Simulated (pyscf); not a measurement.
[F–Re(F)(F)(F)(F)–F]• + hydrogen (H₂) → F–Re(F)(F)(F)–F [triplet] + hydrogen fluoride (HF) + H atom (H•) (concerted fragmentation; doublet surface; F–Re, H–H broken, F–H formed). Single points on ωB97X-D3(BJ)/def2-SVP structures (PySCF, gas phase). Energies in eV from the separated reactants.

```csv
level,barrier,reaction energy
r²SCAN/def2-TZVP,?,?
B3LYP-D3(BJ)/def2-TZVP,1.95,+2.96
PBE0-D3(BJ)/def2-TZVP,1.94,+2.76
M06-2X/def2-TZVP,1.86,+2.35
ωB97M-D3(BJ)/def2-TZVP,2.12,+2.68
HF/def2-TZVP,?,+0.87
```

Some entries are withheld; supply them.


- r²SCAN/def2-TZVP, barrier: 1.96
- r²SCAN/def2-TZVP, reaction energy: +3.23
- HF/def2-TZVP, barrier: 1.06

On the product side the descent ends in an adduct with a F–Re contact, 0.93 eV under the separated species and 0.34 eV under the saddle at ωB97X-D3(BJ)/def2-TZVP. At all the density functionals in the table the saddle lies under the separated products, which points to a path from their complex (located at ωB97X-D3(BJ) alone), and parting the products costs more than the saddle. What is counted as broken (F–Re) persists as a longer contact in the product adduct; parting that adduct is a step of its own. This saddle turned up in a search for another step; its sides and bond changes are read from the two ends of the descent. One saddle was located; it need not be the lowest between these sides. An unrestricted DFT solution here is markedly spin-contaminated. Open-shell species with a d-block atom are treated with a single determinant here, which may not suffice; other states, and whether the spin sits on metal or ligand, were not checked. Elements past Kr carry the def2 core potentials, without spin-orbit coupling.
